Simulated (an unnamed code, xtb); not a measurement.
Breaking the C1–H2 bond in CH2 (SMILES [CH2]) (multiplicity 3 held, fragments rigid). Energies count from the point at 1.078 Å.
Geometry at that point (charge 0, multiplicity 3):
```csv
atom,x (Å),y (Å),z (Å)
C,-0.0004,0.1031,0.0000
H,-0.9952,-0.3128,0.0000
H,0.9974,-0.3058,0.0000
```

U- levels take the lowest unrestricted solution at each point, which mixes spins at long bonds. Active spaces are followed from a long bond inwards. Full CI gives the lowest state of the spin. Levels need not reach the same state.

Frozen-core correlation.

Codes used: unnamed code (Gaussian basis) for Hartree–Fock, density functionals and correlated methods; xtb for the GFN methods. Each number belongs to the level named beside it. The GFN methods have no spin term and hold the electronic entropy of 300 K.

Energies in eV.

```json
[
 {"R (Å)": "0.863", "GFN2-xTB": "1.14", "U-CCSD(T)/cc-pVDZ": "1.57", "CASSCF(4,4)/cc-pVDZ": "1.58", "FCI/cc-pVDZ": "1.57"},
 {"R (Å)": "0.970", "GFN2-xTB": "0.18", "U-CCSD(T)/cc-pVDZ": "0.35", "CASSCF(4,4)/cc-pVDZ": "0.37", "FCI/cc-pVDZ": "0.35"},
 {"R (Å)": "1.078", "GFN2-xTB": "0.00", "U-CCSD(T)/cc-pVDZ": "0.00", "CASSCF(4,4)/cc-pVDZ": "0.00", "FCI/cc-pVDZ": "0.00"},
 {"R (Å)": "1.186", "GFN2-xTB": "0.21", "U-CCSD(T)/cc-pVDZ": "0.12", "CASSCF(4,4)/cc-pVDZ": "0.10", "FCI/cc-pVDZ": "0.12"},
 {"R (Å)": "1.294", "GFN2-xTB": "0.59", "U-CCSD(T)/cc-pVDZ": "0.50", "CASSCF(4,4)/cc-pVDZ": "0.44", "FCI/cc-pVDZ": "0.50"},
 {"R (Å)": "1.456", "GFN2-xTB": "1.29", "U-CCSD(T)/cc-pVDZ": "1.26", "CASSCF(4,4)/cc-pVDZ": "1.14", "FCI/cc-pVDZ": "1.25"},
 {"R (Å)": "1.617", "GFN2-xTB": "2.00", "U-CCSD(T)/cc-pVDZ": "2.06", "CASSCF(4,4)/cc-pVDZ": "1.87", "FCI/cc-pVDZ": "2.04"},
 {"R (Å)": "1.887", "GFN2-xTB": "3.00", "U-CCSD(T)/cc-pVDZ": "3.21", "CASSCF(4,4)/cc-pVDZ": "2.90", "FCI/cc-pVDZ": "3.16"},
 {"R (Å)": "2.156", "GFN2-xTB": "3.71", "U-CCSD(T)/cc-pVDZ": "4.06", "CASSCF(4,4)/cc-pVDZ": "3.59", "FCI/cc-pVDZ": "3.91"},
 {"R (Å)": "2.480", "GFN2-xTB": "4.19", "U-CCSD(T)/cc-pVDZ": "4.68", "CASSCF(4,4)/cc-pVDZ": "4.12", "FCI/cc-pVDZ": "4.35"},
 {"R (Å)": "2.911", "GFN2-xTB": "4.39", "U-CCSD(T)/cc-pVDZ": "4.94", "CASSCF(4,4)/cc-pVDZ": "4.10", "FCI/cc-pVDZ": "4.46"},
 {"R (Å)": "3.450", "GFN2-xTB": "4.45", "U-CCSD(T)/cc-pVDZ": "4.98", "CASSCF(4,4)/cc-pVDZ": "4.08", "FCI/cc-pVDZ": "4.47"}
]
```

Doubts at one or more of the structures used: a spin-contaminated determinant (U-CCSD(T)/cc-pVDZ); T1 above 0.05 (U-CCSD(T)/cc-pVDZ).

The unnamed code is a program for electronic structure.
